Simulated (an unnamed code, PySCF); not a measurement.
Complex: H2O (SMILES O) (first 3 atoms) with ClF (SMILES FCl); geometry from B3LYP-D3(BJ)/def2-TZVP, rigid monomers moved along the line of their centres of mass till O1···Cl5 is 2.82 Å.
(charge 0, multiplicity 1):
```xyz
5

O     -0.3291     0.4642     0.0271
H     -0.7149    -0.3333    -0.3545
H      0.5468     0.5502    -0.3677
F      0.4476    -0.5817     4.3198
Cl     0.1442    -0.1718     2.7295
```

Interaction energies are E(AB) − E(A) − E(B) at the monomers' geometry in the complex; basis-set methods are counterpoise corrected.

Correlated levels freeze the cores. CBS: X⁻³ extrapolation of the correlation energy, Hartree–Fock from the larger set.

Codes used: the unnamed code with Gaussian orbitals; PySCF for the dispersion terms. Values without a source in brackets are computed.

PBE/def2-TZVPPD gives -24.2 kJ/mol for the interaction energy.

### Question
Where do these levels fall relative to PBE: PBE-D3(BJ)/def2-TZVPPD, r2SCAN/def2-TZVPPD, B3LYP/def2-TZVPPD, wB97M-V/def2-TZVPPD, MP2/CBS(aug-cc-pV(T+d)Z, aug-cc-pV(Q+d)Z), MP2/CBS(aug-cc-pV(T+d)Z, aug-cc-pV(Q+d)Z) + ΔCCSD(T)/aug-cc-pV(T+d)Z.

### Answer
PBE-D3(BJ)/def2-TZVPPD -2.2; r2SCAN/def2-TZVPPD -1.4; B3LYP/def2-TZVPPD 5.0; wB97M-V/def2-TZVPPD 3.3; MP2/CBS(aug-cc-pV(T+d)Z, aug-cc-pV(Q+d)Z) 3.5; MP2/CBS(aug-cc-pV(T+d)Z, aug-cc-pV(Q+d)Z) + ΔCCSD(T)/aug-cc-pV(T+d)Z 4.5 kJ/mol. 4 of 6 lie above PBE; the widest gap is to B3LYP/def2-TZVPPD.
